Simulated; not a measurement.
# hcp La (model structure): properties by level of theory

```csv
level (code),lattice constant a (Å),lattice parameter c (Å)
LDA,3.580,5.903
PBE,3.782,6.106
HSE06,3.852,6.177
```

Caveats: hybrids on metals are sensitive to the k mesh and can open a false gap (HSE06). The program's density-functional and Hartree–Fock values are scalar-relativistic unless marked +SOC, with PAW data made under PBE.

Computed values are for the static lattice.

A model structure was made by putting elements into a prototype or built by hand; it is no filed structure, need not be a known phase, and can be a saddle point held by its symmetry.

The program is an electronic-structure code.
